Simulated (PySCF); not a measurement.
An unknown is described by computed data only.

Elements present: C, H and O. Monoisotopic mass: 88.0888 u.

| Quantity | Value |
| --- | --- |
| UV, strongest line | among the 10 lowest singlet transitions: S5 at 8.13 eV (152 nm, f = 0.038) [TDDFT PBE0/def2-SVPD] |
| Couplings | largest of the computed one-bond spin–spin couplings (means over like bonds): 13C–1H +144.3 (×3), 13C–1H +140.3 (×2), 13C–1H +132.1 (×2), 13C–1H +131.8 (×3), 13C–1H +128.9 (×2), 13C–13C +42.0, 13C–13C +37.7, 13C–13C +36.8 Hz [B3LYP/pcJ-1, spin–dipole term left out] |
| Polarisability | 70.0 au [PBE0/def2-SVPD] |
| XPS | C1s 290.4, C1s 290.6, C1s 290.6, C1s 291.9, C1s 292.1, O1s 538.3 eV [ΔSCF SCAN, pcX-2 on the ionised atom, pcseg-1 elsewhere, spin-free X2C] |
| Rotational structure | rotational constants A, B, C: 16.619, 1.215, 1.174 GHz [PBE0-D3(BJ)/def2-SVP] |
| Dipole | 1.13 D [PBE0/def2-SVPD] |
| Triplet | lowest triplet excitation (Tamm–Dancoff): 6.79 eV [TDA PBE0/def2-SVPD] |
| 13C NMR | chemical shifts (computed TMS as zero) by class: 77.5 (1 C), 60.2 (1 C), 36.8 (1 C), 22.8 (1 C), 16.8 (1 C) ppm [GIAO KT2/pcSseg-1] |

Electronic properties: PySCF, gas phase, density fitting. Levels stand in brackets. Isolated species at its PBE0-D3(BJ)/def2-SVP geometry (one conformer only). Each NMR value is the plain mean over a class of atoms that symmetry, rotation or inversion makes alike.

Question: Which formula fits the mass and the elements?

Answer: C5H12O (calculated 88.0888). No other formula that holds each of these elements comes within 0.0003 u with a fitting electron parity and a possible valence count.

Question: Propose a structure and show how it fits.

Answer: Numbering: `[CH3:1][CH2:2][CH2:3][CH2:4][O:5][CH3:6]`. Its formula, C5H12O, gives 0 degrees of unsaturation, so no ring and no π bond. 5 carbons fall into 5 classes; from least to most shielded: sp3 carbon bound to oxygen [C4] (77.5 ppm), methoxy carbon [C6] (60.2 ppm), chain CH2 carbon [C3] (36.8 ppm), chain CH2 carbon [C2] (22.8 ppm), methyl carbon [C1] (16.8 ppm). The couplings run between: +144.3 Hz, methoxy carbon [C6] and its hydrogen (with 2 like pairs); +140.3 Hz, sp3 carbon bound to oxygen [C4] and its hydrogen (with 1 like pair); +132.1 Hz, chain CH2 carbon [C3] and its hydrogen (with 1 like pair); +131.8 Hz, methyl carbon [C1] and its hydrogen (with 2 like pairs); +128.9 Hz, chain CH2 carbon [C2] and its hydrogen (with 1 like pair); +42.0 Hz, chain CH2 carbon [C3] and sp3 carbon bound to oxygen [C4]; +37.7 Hz, methyl carbon [C1] and chain CH2 carbon [C2]; +36.8 Hz, chain CH2 carbon [C2] and chain CH2 carbon [C3]. The core levels belong to: C1s 290.4 eV, chain CH2 carbon [C3]; C1s 290.6 eV, methyl carbon [C1]; C1s 290.6 eV, chain CH2 carbon [C2]; C1s 291.9 eV, sp3 carbon bound to oxygen [C4]; C1s 292.1 eV, methoxy carbon [C6]; O1s 538.3 eV, ether oxygen [O5]. The optimised geometry has point group Cs and is an asymmetric top. Structure: `C(CCC)OC` (n-BuOMe). Computed isomers that give other values at the same levels: `COC(C)(C)C` (rotational constant A: 4.407 GHz; this holds for the one conformer computed); `CCCOCC` (rotational constant A: 15.855 GHz; this holds for the one conformer computed); `CCC[C@@H](C)O` (core binding energies: C1s 290.3, C1s 290.3, C1s 290.4, C1s 290.6, C1s 291.9, O1s 538.5 eV). The assignments are read from this structure; whether some other isomer fits the data as well wasn't checked.

Shape of the structure used: `[CH3:1][CH2:2][CH2:3][CH2:4][O:5][CH3:6]`: C1–C2–C3–C4 180°, C2–C3–C4–O5 180°, C3–C4–O5–C6 180°.

Cost: 8 timed runs behind this (inputs of 18 atoms) took 22 s to 1.7 min of wall time each (median 67 s), on one thread of Arm Neoverse N1 or Arm Neoverse V2 (where recorded). Among them: KT2/pcSseg-1 NMR shielding, 22 s; PBE0-D3(BJ)/def2-SVP geometry optimisation (3 runs), 34 s to 1.7 min each; TDDFT PBE0/def2-SVPD, 68 s; B3LYP/pcJ-1 indirect spin-spin coupling, 71 s. The times give a sense of scale, and aren't a controlled comparison. Some hosts were shared with other jobs, which can slow a run.
